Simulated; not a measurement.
The input, for the program:

```yaml
crystal:
  periodic: [false, false, false]
  atoms:
    - {symbol: Na, position_ang: [0.000000, -0.022398, 2.154914]}
    - {symbol: Mg, position_ang: [0.000000, -0.044900, -2.022930]}
    - {symbol: H, position_ang: [0.000000, 1.593565, -0.370718]}
basis:
  gaussian: {orbitals: 6-31G}
magnetization: {spin_polarized: false, initial_magnetization: 2}
hamiltonian: {pseudopotentials: {relativity: scalar}}
correlation: {method: fic_mrcisd_q_relaxed, electrons: valence, active_space: {window: {electrons: 8, orbitals: 6}, states: [{multiplicity: 3, weights: [1, 0.5]}, {multiplicity: 5, weights: [1]}]}}
scf: {lower_state_search: full}
```

```sh
$ dft run in.yaml --threads 1 --pin off --events-out ev --progress --plain --max-ram 2393MiB
```

Output:

```
543 factors; integrals over basis functions are off by at most 2.4e-7 eV
mean field evaluation 1: about -9861.5001 eV, gradient 2.9e0 eV
mean field evaluation 2: about -9861.5196 eV, gradient 2.9e0 eV
mean field evaluation 4: about -9861.7376 eV, gradient 1.2e0 eV
mean field evaluation 8: about -9861.9666 eV, gradient 2.3e-1 eV
mean field evaluation 16: about -9861.9677 eV, gradient 1.4e-6 eV
mean field evaluation 32: about -9861.9669 eV, gradient 1.9e-1 eV
mean field -9861.96771668 eV, -362.4206289064 hartree, gradient 1.9e-6 eV, S^2 2.000000; 5 other end points of the search recorded, 0 dependent functions left out
reference -9861.96771668 eV, -362.4206289064 hartree; 13, 11 occupied and 15, 17 virtual orbitals, 543 factors
state -9861.67616751 eV, -362.4099146718 hartree
state -9860.49987674 eV, -362.3666867834 hartree
contracted CI cycle   1: correlation 0.00000000 eV, 0.0000000000 hartree, residual 5.64e0 eV
contracted CI cycle   2: correlation -0.99835967 eV, -0.0366890413 hartree, residual 2.30e0 eV
contracted CI cycle   3: correlation -1.26730245 eV, -0.0465725061 hartree, residual 1.25e0 eV
contracted CI cycle   4: correlation -1.33312875 eV, -0.0489915778 hartree, residual 5.97e-1 eV
...
state -9861.67616751 eV, -362.4099146718 hartree; corrected -9863.25281481 eV, -362.4678553914 hartree
...
state -9860.49987674 eV, -362.3666867834 hartree; corrected -9861.89628972 eV, -362.4180040138 hartree
state -9859.27720409 eV, -362.3217543923 hartree
...
contracted CI cycle   3: correlation -0.26155469 eV, -0.0096119575 hartree, residual 5.06e-1 eV
contracted CI cycle   4: correlation -0.27160269 eV, -0.0099812149 hartree, residual 3.56e-1 eV
contracted CI cycle   5: correlation -0.27499920 eV, -0.0101060342 hartree, residual 2.37e-1 eV
contracted CI cycle   6: correlation -0.27647561 eV, -0.0101602912 hartree, residual 1.44e-1 eV
contracted CI cycle   7: correlation -0.27689352 eV, -0.0101756491 hartree, residual 7.78e-2 eV
contracted CI cycle   8: correlation -0.27697663 eV, -0.0101787034 hartree, residual 3.42e-2 eV
contracted CI cycle   9: correlation -0.27699613 eV, -0.0101794201 hartree, residual 1.43e-2 eV
contracted CI cycle  10: correlation -0.27699922 eV, -0.0101795336 hartree, residual 5.82e-3 eV
contracted CI cycle  11: correlation -0.27699987 eV, -0.0101795576 hartree, residual 3.42e-3 eV
contracted CI cycle  12: correlation -0.27700004 eV, -0.0101795638 hartree, residual 1.37e-3 eV
state -9859.27720409 eV, -362.3217543923 hartree; corrected -9859.56265990 eV, -362.3322446998 hartree
WARN: 2 active orbitals are nearly empty or full. The corrections depend on them more than the energy does, and are more stable in an active space without them
Total energy: -9861.50544783 eV, -362.4036408392 hartree
Relativity: scalar
```

The total printed last is the weighted mean of the 3 states, 1.747 eV above the lowest of them, and is no single state's energy. Before any correction even the lowest state lies above the reference determinant, by 0.29 eV, so the averaged orbitals or the space serve it badly.

Ran on 1 thread of Arm Neoverse V1, shared host: 3.5 s wall, 0.11 GiB peak host memory.
